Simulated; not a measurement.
Job for the program: R-r2SCAN/def2-TZVPPD on hydrogen isocyanide (SMILES [C-]#[NH+]). Files ending in .json are basis or fitting sets from the Basis Set Exchange.

Input:
```yaml
crystal:
  periodic: [false, false, false]
  atoms:
    - {symbol: C, position_ang: [-0.21658715, 0.39363787, -1.13054421]}
    - {symbol: N, position_ang: [-0.11584127, 0.33019047, 0.02627859]}
    - {symbol: H, position_ang: [-0.02787827, 0.27470161, 1.03611601]}
basis:
  gaussian:
    orbitals: def2-TZVPPD.json
hamiltonian:
  xc: {name: r2SCAN}
scf: {lower_state_search: off}
```

The head of its log:

```
Functional definition: r2SCAN
[...]
these checks for a lower state are left out or cut short: stability, starts, cluster_reference, orbital_swaps, neighbouring_geometries, increment
integrals: 0.01 GiB planned
412 factors; their error is unknown
mean field: 0.17 GiB planned
mean field evaluation 1: about -2537.1559 eV, gradient 4.6e1 eV
mean field evaluation 2: about -2532.7612 eV, gradient 6.3e1 eV
```

Q: Give the final energy of this run.

A: -93.3815 hartree.
